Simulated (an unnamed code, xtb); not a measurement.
**C3H6S2: which of two isomers lies lower**

We compare X, `C1CSCS1`, a singlet, with Y, `SC1CSC1`, a singlet. Both are isolated molecules in the gas phase, relaxed with r2SCAN-D4/def2-SVP; the shapes shown needn't be the lowest conformers.

X (Å):

```xyz
11

C    -1.9648    0.3530   -0.9137
C    -2.2178   -0.2721    0.4477
C     0.4121    0.1528    0.4434
S    -0.9779    0.4223    1.5874
S    -0.1856    0.1708   -1.3021
H    -2.2462    1.4180   -0.9132
H    -2.5237   -0.1659   -1.7101
H    -2.1343   -1.3710    0.4058
H    -3.2110   -0.0053    0.8445
H     1.1391    0.9632    0.6064
H     0.9035   -0.8151    0.6306
```

Y (Å):

| atom | x (Å) | y (Å) | z (Å) |
| --- | --- | --- | --- |
| C | -1.3385 | 0.0547 | -0.5912 |
| C | -1.8920 | 1.1113 | 0.3762 |
| C | 0.0601 | -0.0262 | 0.0379 |
| S | -2.2778 | -1.4842 | -0.8372 |
| S | -0.1653 | 1.6660 | 0.7614 |
| H | -2.2686 | -1.8557 | 0.4640 |
| H | -1.2577 | 0.4930 | -1.5990 |
| H | -2.5529 | 1.8798 | -0.0514 |
| H | -2.3686 | 0.6653 | 1.2654 |
| H | 0.9101 | -0.1381 | -0.6514 |
| H | 0.1250 | -0.7877 | 0.8333 |

Quicker runs give these differences E(Y) − E(X): GFN2-xTB +29.0 kJ/mol; HF/STO-3G +98.5 kJ/mol (at GFN2-xTB geometries); r2SCAN-D4/def2-SVP//GFN2-xTB +58.4 kJ/mol.

Estimate E(Y) − E(X) at the level CCSD(T)/def2-SVP + ΔMP2/def2-TZVPP.

Calculated at CCSD(T)/def2-SVP + ΔMP2/def2-TZVPP: E(Y) − E(X) = +55.4 kJ/mol, so structure X lies lower.

How the difference moves with the method:

| level | geometry | E(Y) − E(X) (kJ/mol) | departure from the last row (kJ/mol) | job, with rough time for the two |
| --- | --- | --- | --- | --- |
| GFN2-xTB | GFN2-xTB | +29.0 | −26.4 | optimisation |
| HF/STO-3G | GFN2-xTB | +98.5 | +43.1 | single point, 0.54 s |
| r2SCAN-D4/def2-SVP//GFN2-xTB | GFN2-xTB | +58.4 | +3.0 | single point, 4.8 s |
| r2SCAN-D4/def2-SVP | r2SCAN-D4/def2-SVP | +55.0 | −0.4 | optimisation, 46 s |
| HF/def2-SVP | r2SCAN-D4/def2-SVP | +50.6 | −4.8 | part of the CCSD(T) run |
| MP2/def2-SVP | r2SCAN-D4/def2-SVP | +50.5 | −4.9 | part of the CCSD(T) run |
| CCSD(T)/def2-SVP | r2SCAN-D4/def2-SVP | +46.9 | −8.5 | single point |
| CCSD(T)/def2-SVP + ΔMP2/def2-TZVPP | r2SCAN-D4/def2-SVP | +55.4 |  | single point, 32 s |

As drawn, Y has 1 C–C, 1 S–H in place of 1 C–S, 1 C–H. Structure X has a 5-membered ring, Y a 4-membered ring.

None of the levels shown reverses the order. The largest departure from CCSD(T)/def2-SVP + ΔMP2/def2-TZVPP is that of HF/STO-3G, 43.1 kJ/mol. The last row adds to CCSD(T) the change of the MP2 difference between the two basis sets, here +8.5 kJ/mol.

With harmonic frequencies from r2SCAN-D4/def2-SVP (ideal gas, rigid rotor, one conformer each, 298.15 K, 1 atm): on the last row, ΔE + ΔZPE = +49.0 kJ/mol. A mode under 50 cm⁻¹ makes harmonic enthalpies and free energies unreliable, so none is given.

The correlated steps freeze 13 core orbitals. Run with the unnamed code, xtb 6.7.1; the last row on 2 threads of AMD EPYC 7R43 64-Core Processor (Zen 3) on a shared host.
